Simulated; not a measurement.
# YBe2: from a trial structure to a relaxed crystal

Level of theory: DFT PBE, scalar-relativistic, plane waves, PAW. Cutoff 420 eV, Γ-centred k mesh, Gaussian smearing, no spin polarisation in the final step.

The start puts YBe2 on the sites of a reported CrSi2 cell (P6_222, No. 180), with Y in place of Cr, Be in place of Si, at a guessed volume.

```xyz
9
Lattice="4.5490 0.0000 0.0000 -2.2745 3.9395 0.0000 0.0000 0.0000 6.5333" Properties=species:S:1:pos:R:3 pbc="T T T"
Y     1.1372    1.9698    5.4445
Y    -1.1372    1.9698    1.0889
Y     2.2745    0.0000    3.2667
Be   -1.1370    3.2828    5.4445
Be    1.1375    0.6567    1.0889
Be    0.0000    1.3134    3.2667
Be    3.4115    0.6567    5.4445
Be    1.1370    3.2828    1.0889
Be    2.2745    2.6261    3.2667
```

Steps on the 6×6×4 mesh (9 atoms). 10 of 11 steps are shown, and the free energy counts from the last. Trial steps that were taken back and renewals of the plane-wave basis can be among the rows.

| step | ΔF (meV/atom) | V (Å³/atom) | P (GPa) | largest force component (eV/Å) |
| --- | --- | --- | --- | --- |
| 1 | 463.1 | 13.01 | 28.83 | 0.450 |
| 2 | 253.4 | 14.18 | 17.35 | 0.138 |
| 3 | 129.7 | 15.24 | 9.54 | 0.054 |
| 4 | 56.2 | 16.10 | 4.48 | 0.104 |
| 5 | 17.0 | 16.23 | 3.61 | 0.037 |
| 6 | 5.7 | 16.69 | 1.65 | 0.116 |
| 7 | 3.0 | 17.09 | 0.01 | 0.051 |
| 8 | 2.8 | 17.08 | 0.03 | 0.001 |
| 9 | 0.1 | 17.08 | 0.21 | 0.000 |
| 11 | 0.0 | 17.15 | -0.02 | 0.001 |

A final relaxation ran on a 12×12×6 mesh. The relaxed crystal, P6_222 (No. 180):

```cif
data_structure
_symmetry_space_group_name_H-M 'P6_222'
_symmetry_Int_Tables_number 180
_cell_length_a 4.6745
_cell_length_b 4.6745
_cell_length_c 8.1587
_cell_angle_alpha 90.000
_cell_angle_beta 90.000
_cell_angle_gamma 120.000
_cell_volume 154.39
loop_
_atom_site_label
_atom_site_type_symbol
_atom_site_symmetry_multiplicity
_atom_site_Wyckoff_symbol
_atom_site_fract_x
_atom_site_fract_y
_atom_site_fract_z
_atom_site_occupancy
Y1 Y 3 d 0.50000 0.50000 0.83333 1
Be1 Be 6 j 0.17056 0.82944 0.83333 1
```

| Property | Result |
| --- | --- |
| Volume per atom | 17.15 Å³ |
| Density | 3.45 g/cm³ |
| Energy over the elements | 0.46 eV/atom |
| Gap on the 12×12×6 mesh | 0 eV (a metal) |

The zero of energy is the elements' standard structures at the same level; no fitted shifts are applied.

The final run used a 12×12×6 mesh on its 9-atom cell and 0.10 eV smearing. The k mesh leaves about 4 meV/atom of noise in metals.

A structure relaxed within its symmetry needn't be a true minimum.

Cost: 3 runs of about 3.8 core-minutes in all, on Arm Neoverse V2 (shared hosts).